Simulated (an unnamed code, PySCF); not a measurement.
This unnamed-code input computes a CCSD(T)/cc-pVDZ energy:

Unnamed-code input:
```yaml
crystal:
  periodic: [false, false, false]
  atoms:
    - {symbol: C, position_ang: [-0.00170870, -0.66567344, 0.81387215]}
    - {symbol: C, position_ang: [-0.00719668, 0.66934088, 0.81082855]}
    - {symbol: C, position_ang: [0.00705435, -0.78630365, -0.69668354]}
    - {symbol: C, position_ang: [0.00060264, 0.78315033, -0.70026163]}
    - {symbol: H, position_ang: [-0.00295721, -1.40814764, 1.60151577]}
    - {symbol: H, position_ang: [-0.01456410, 1.41536330, 1.59507864]}
    - {symbol: H, position_ang: [-0.87601309, -1.24870475, -1.14280492]}
    - {symbol: H, position_ang: [0.89873399, -1.24138698, -1.13309362]}
    - {symbol: H, position_ang: [0.88851889, 1.24355459, -1.13875886]}
    - {symbol: H, position_ang: [-0.88622818, 1.23623681, -1.14847016]}
basis:
  gaussian:
    orbitals: cc-pVDZ
magnetization: {spin_polarized: false}
correlation: {method: ccsd_t, electrons: outside_noble_gas}
```

Write an input for the same energy in PySCF and say what it gives.


```python
from pyscf import gto, scf, mp, cc as ccmod

mol = gto.M(
    atom='''
    C    -0.00170870   -0.66567344    0.81387215
    C    -0.00719668    0.66934088    0.81082855
    C     0.00705435   -0.78630365   -0.69668354
    C     0.00060264    0.78315033   -0.70026163
    H    -0.00295721   -1.40814764    1.60151577
    H    -0.01456410    1.41536330    1.59507864
    H    -0.87601309   -1.24870475   -1.14280492
    H     0.89873399   -1.24138698   -1.13309362
    H     0.88851889    1.24355459   -1.13875886
    H    -0.88622818    1.23623681   -1.14847016
    ''',
    basis='cc-pvdz',
    charge=0,
    spin=0,
    verbose=4,
)

mf = scf.RHF(mol)
mf.conv_tol = 1e-10
mf.max_cycle = 100
mf.kernel()
mp2 = mp.MP2(mf, frozen=4).run()
cc = ccmod.CCSD(mf, frozen=4)
cc.max_cycle = 100
cc.kernel()
et = cc.ccsd_t()
print(f'E(CCSD(T)) = {cc.e_tot + et:.9f}')
```
It gives -155.51883 Eh, and the unnamed code -155.51883 Eh, a difference of 0.00 mEh.
